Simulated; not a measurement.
Compare A (`C#CSCN`) with its isomer B (`C=NC(C)=S`).

Program: an electronic-structure code. Geometries: PBE0-D4/def2-TZVP. ΔE: electronic, gas phase. CCSD(T)/CBS is the MP2 limit (def2-TZVPP, def2-QZVPP) plus CCSD(T) − MP2 in def2-TZVPP, frozen cores. DFT in def2-TZVPP. B3LYP here is the variant with VWN-RPA as its local correlation; programs differ in this. Each species was taken in one conformer, which may not be the lowest.

(1) Which isomer does CCSD(T)/CBS put lower? Give the gap. (Estimate.)

(2) Give E(B) − E(A) in kcal/mol with CCSD/def2-TZVPP, PBE0-D4, CCSD(T)/def2-TZVPP, ωB97M-V, B3LYP-D4, LDA (SPW92), BLYP-D4. (Best estimate.)

(3) Does the order hold for the free energy at 298.15 K (harmonic terms from PBE0-D4)? (Best estimate.)

Largest T1 diagnostic: 0.017.

## Answers

(1) Computed: B, by 21.4 kcal/mol.

(2) The calculation gave: CCSD/def2-TZVPP -22.1, PBE0-D4 -23.4, CCSD(T)/def2-TZVPP -22.8, ωB97M-V -22.2, B3LYP-D4 -24.0, LDA (SPW92) -24.2, BLYP-D4 -24.8. None reverses the order clearly.

(3) Computed: Yes: G(B) − G(A) = -21.4 kcal/mol, for one conformer each.

At CCSD(T), def2-SVP lies −8.4 kcal/mol from the extrapolated value and def2-TZVPP −1.4 kcal/mol. From PBE to PBE0 (25 % exact exchange), in def2-TZVPP and without D4, E(B) − E(A) moves by +0.8 kcal/mol.

Wall-clock times of runs on species here (10 atoms): BLYP-D4/def2-TZVPP single point (2 runs), 1.9 to 2.6 s each; B3LYP-D4/def2-TZVPP single point (2 runs), 6 s each; MP2/def2-QZVPP single point (2 runs), 23 to 27 s each; PBE0-D4/def2-TZVP vibrational analysis (2 runs), 2.3 to 2.4 min each. They ran on 4 threads (processor not recorded). The program was a development build.
